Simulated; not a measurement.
# B₂H (doublet): the correlation ladder at a displaced geometry (v2), cc-pVTZ

One table from this session's results is given with a row withheld; the runs are named, their logs left out.

The runs use an electronic-structure code, Gaussian basis; cc-pVTZ, core rule «outside noble gas», up to 2 orbitals frozen.

Plan: UHF; CCSD(T) on ROHF; CCSD(T) on UHF; BCCD(T) on ROHF; CCSDT(Q) on ROHF; CCSDT(Q) on UHF; CASSCF and NEVPT2, 7 electrons in 9 orbitals.

16 further runs of the same task are left out: 4 for a known fault of the program, 2 that didn't finish, 10 set aside as unsound or not needed.

## The system

The geometry is a PBE0/def2-TZVP stationary point (not a proven minimum) with its atoms shifted at random (size 0.100 Å).

3 atoms, charge 0, spin multiplicity 2.

Atoms are counted from 1 here; the program's logs count them from 0.

Bond lengths: B1–B2 1.520 Å, B1–H3 1.184 Å. Angles: B2–B1–H3 169.5°.

The first run:

The input, in.yaml:

```yaml
crystal:
  periodic: [false, false, false]
  atoms:
    - {symbol: B, position_ang: [0.084376, 0.005225, 0.110087]}
    - {symbol: B, position_ang: [-0.080498, 0.013599, -1.401031]}
    - {symbol: H, position_ang: [-0.003878, -0.018825, 1.290944]}
basis:
  gaussian: {orbitals: cc-pVTZ}
magnetization: {spin_polarized: true, initial_magnetization: 1}
hamiltonian: {xc: hf}
output: {orbitals: {seedname: orbitals}}
```

Run with:

```bash
$ dft run in.yaml --threads 1 --pin off --events-out ev --progress --plain --max-ram 2393MiB
```

Steps of the session up to this table: UHF; CCSD(T) on ROHF; CCSD(T) on UHF; BCCD(T) on ROHF; CCSDT(Q) on ROHF; CCSDT(Q) on UHF; CASSCF and NEVPT2, 7 electrons in 9 orbitals.

One table of the session follows, with a row left open; its other results are not shown here.

It belongs to the step «Misses and costs». 

| method | from RCCSDT(Q) (meV) |
| --- | --- |
| ROHF | +5155.9 |
| RMP2 | +1253.7 |
| UMP2 | +746.1 |
| RCCSD | +418.3 |
| UCCSD | -170.2 |
| RCCSD(T) | +194.4 |
| UCCSD(T) | ? |
| BCCD(T) | +195.9 |
| RCCSDT | +61.8 |
| UCCSDT | -853.3 |
| RCCSDT(Q) | 0 |
| UCCSDT(Q) | -1037.9 |
| CASSCF valence | +2908.0 |
| NEVPT2 valence | +683.6 |

**Question.** Estimate the row for UCCSD(T).

The run gave: from RCCSDT(Q) (meV): -482.3. In the column «from RCCSDT(Q) (meV)» it lies between UCCSDT (-853.3) and UCCSD (-170.2).

Left out of the table: UHF (another determinant or state than the rows shown).

Caveats from the session: The determinant is far from a pure spin state, so its energy mixes those of several spin states (harmless only where they are near-degenerate, as at dissociation). The report flags that the cluster equations may have other roots. The program flags UCCSD(T), RCCSDT(Q), UCCSDT(Q) as in doubt, so the zero of the table is itself unsure. Warnings: spin contamination; coupled cluster took another determinant than the lowest. Restricted and unrestricted rows rest on different reference determinants; where their highest levels disagree by more than a few hundredths of an eV, they describe different states and don't form one ladder. Warnings in the runs' records: large orbital response.

Time and hardware: 7 timed runs behind this (inputs of 3 atoms) took 8 s to 6.5 min of wall time each (median 78 s), on one thread of Intel Xeon at 2.5 GHz. Of these: BCCD(T)/cc-pVTZ, 56 s; CCSD(T)/cc-pVTZ (2 runs), 78 to 90 s each; CCSDT(Q)/cc-pVTZ (2 runs), 5.8 to 6.5 min each. The times give a sense of scale, and aren't a controlled comparison. The hosts were shared with other jobs. The program was a development build.
